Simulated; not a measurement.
Born–Oppenheimer molecular dynamics of C3H5NS (10 atoms, charge 0, multiplicity 1). It starts at the highest image of a converged band. Of that band: The profile has 2 maxima (images 1, 4) with wells between them (image 2): this band takes more than one step, which may be the mechanism or a detour left from its start path. Neighbouring images differ by up to 1.9 eV, so the band resolves the path poorly. A vibrational analysis at the climbing image gives one clearly imaginary mode, 961i cm⁻¹: a first-order saddle point.

These are results of an electronic-structure code, UKS PBE0/def2-SVP, not measurements.

```json
{"ensemble": "NVE (velocity Verlet)", "time step": "0.5 fs", "steps asked": "200", "starting velocities drawn for": "100 K", "seed": "7842"}
```

Frames 2.5 fs apart, positions in Å.

Velocities at 15.0 fs (Å/ps):

```
N 0.02 -1.42 -0.97
C -0.02 0.96 -0.22
C -1.86 -0.82 2.25
S -0.10 0.62 -1.85
C -0.31 -0.45 2.93
H 5.95 13.60 -2.19
H 6.05 -2.86 3.56
H 1.32 -3.70 1.36
H -7.59 23.34 3.56
H 23.28 -26.80 6.93
```

```xyz
10
Properties=species:S:1:pos:R:3 time_fs=15.0 energy_less_start_eV=-0.033 T=132
N -1.651 0.178 0.172
C -0.298 0.041 0.211
C 0.511 -1.064 0.629
S 2.003 -0.292 0.207
C 0.676 0.944 -0.249
H -2.201 -0.619 -0.035
H -1.989 0.999 -0.307
H 0.356 -2.142 0.552
H 0.846 2.008 -0.089
H 2.006 -0.205 -1.200
10
Properties=species:S:1:pos:R:3 time_fs=17.5 energy_less_start_eV=-0.063 T=161
N -1.650 0.177 0.170
C -0.296 0.042 0.209
C 0.506 -1.066 0.634
S 2.003 -0.290 0.202
C 0.675 0.944 -0.241
H -2.205 -0.623 -0.044
H -1.975 1.001 -0.301
H 0.358 -2.149 0.557
H 0.824 2.052 -0.082
H 2.073 -0.282 -1.181
10
Properties=species:S:1:pos:R:3 time_fs=20.0 energy_less_start_eV=-0.130 T=227
N -1.647 0.177 0.171
C -0.291 0.041 0.206
C 0.498 -1.069 0.639
S 2.001 -0.287 0.197
C 0.676 0.951 -0.231
H -2.221 -0.663 -0.054
H -1.968 1.020 -0.300
H 0.356 -2.149 0.565
H 0.796 2.033 -0.079
H 2.154 -0.379 -1.168
10
Properties=species:S:1:pos:R:3 time_fs=22.5 energy_less_start_eV=-0.163 T=258
N -1.647 0.175 0.171
C -0.285 0.037 0.201
C 0.490 -1.072 0.643
S 1.999 -0.282 0.193
C 0.677 0.960 -0.221
H -2.198 -0.658 -0.046
H -1.962 1.027 -0.295
H 0.349 -2.147 0.572
H 0.773 2.001 -0.074
H 2.243 -0.495 -1.160
10
Properties=species:S:1:pos:R:3 time_fs=25.0 energy_less_start_eV=-0.171 T=266
N -1.647 0.175 0.171
C -0.280 0.031 0.196
C 0.482 -1.075 0.645
S 1.995 -0.277 0.188
C 0.681 0.962 -0.212
H -2.164 -0.636 -0.030
H -1.961 1.014 -0.284
H 0.336 -2.152 0.576
H 0.766 2.031 -0.056
H 2.327 -0.619 -1.135
10
Properties=species:S:1:pos:R:3 time_fs=27.5 energy_less_start_eV=-0.158 T=254
N -1.640 0.177 0.174
C -0.277 0.024 0.190
C 0.475 -1.080 0.646
S 1.990 -0.270 0.183
C 0.687 0.962 -0.205
H -2.169 -0.666 -0.023
H -1.973 1.007 -0.283
H 0.319 -2.161 0.577
H 0.773 2.072 -0.031
H 2.390 -0.737 -1.078
10
Properties=species:S:1:pos:R:3 time_fs=30.0 energy_less_start_eV=-0.136 T=233
N -1.631 0.178 0.178
C -0.278 0.017 0.185
C 0.469 -1.087 0.645
S 1.985 -0.262 0.179
C 0.697 0.965 -0.200
H -2.179 -0.689 -0.009
H -1.994 1.008 -0.295
H 0.303 -2.164 0.572
H 0.787 2.049 -0.010
H 2.424 -0.839 -0.998
10
Properties=species:S:1:pos:R:3 time_fs=32.5 energy_less_start_eV=-0.109 T=206
N -1.625 0.177 0.181
C -0.279 0.011 0.181
C 0.463 -1.095 0.641
S 1.980 -0.252 0.177
C 0.710 0.967 -0.200
H -2.162 -0.656 0.024
H -2.004 0.988 -0.301
H 0.290 -2.166 0.561
H 0.811 1.999 0.010
H 2.427 -0.921 -0.926
10
Properties=species:S:1:pos:R:3 time_fs=35.0 energy_less_start_eV=-0.104 T=201
N -1.619 0.177 0.185
C -0.279 0.006 0.178
C 0.457 -1.102 0.635
S 1.974 -0.242 0.177
C 0.724 0.959 -0.204
H -2.161 -0.641 0.066
H -2.000 0.959 -0.306
H 0.282 -2.175 0.544
H 0.851 2.004 0.042
H 2.407 -0.986 -0.888
10
Properties=species:S:1:pos:R:3 time_fs=37.5 energy_less_start_eV=-0.113 T=210
N -1.614 0.178 0.190
C -0.275 0.003 0.177
C 0.451 -1.109 0.627
S 1.967 -0.232 0.180
C 0.738 0.945 -0.212
H -2.192 -0.674 0.116
H -1.994 0.956 -0.328
H 0.279 -2.187 0.521
H 0.897 2.024 0.075
H 2.366 -1.028 -0.885
10
Properties=species:S:1:pos:R:3 time_fs=40.0 energy_less_start_eV=-0.142 T=238
N -1.612 0.177 0.194
C -0.270 0.001 0.178
C 0.447 -1.116 0.617
S 1.962 -0.222 0.185
C 0.753 0.934 -0.222
H -2.201 -0.673 0.179
H -1.983 0.959 -0.357
H 0.283 -2.192 0.494
H 0.932 1.986 0.089
H 2.307 -1.034 -0.902
10
Properties=species:S:1:pos:R:3 time_fs=42.5 energy_less_start_eV=-0.140 T=236
N -1.615 0.177 0.197
C -0.264 -0.001 0.180
C 0.443 -1.122 0.606
S 1.957 -0.215 0.192
C 0.766 0.925 -0.233
H -2.183 -0.633 0.250
H -1.961 0.936 -0.372
H 0.292 -2.192 0.466
H 0.952 1.921 0.085
H 2.239 -1.000 -0.922
```

Of the whole run (100 fs, mean temperature of the second half 237 K): The conserved energy stayed within 0.14 meV per atom of its start (net change 0.08 meV per atom), so the integration is sound. The kinetic energy rose, since the run started high on the potential surface and went downhill. A run of 0.1 ps of so small a system gives no equilibrium averages. The orbitals stay closed-shell, which can raise the energy where a bond breaks towards radicals; this wasn't checked here.

Time of the run: 6.2 min on 2 threads of Intel(R) Xeon(R) 6975P-C (Granite Rapids), on a shared host, peak memory 0.31 GiB.
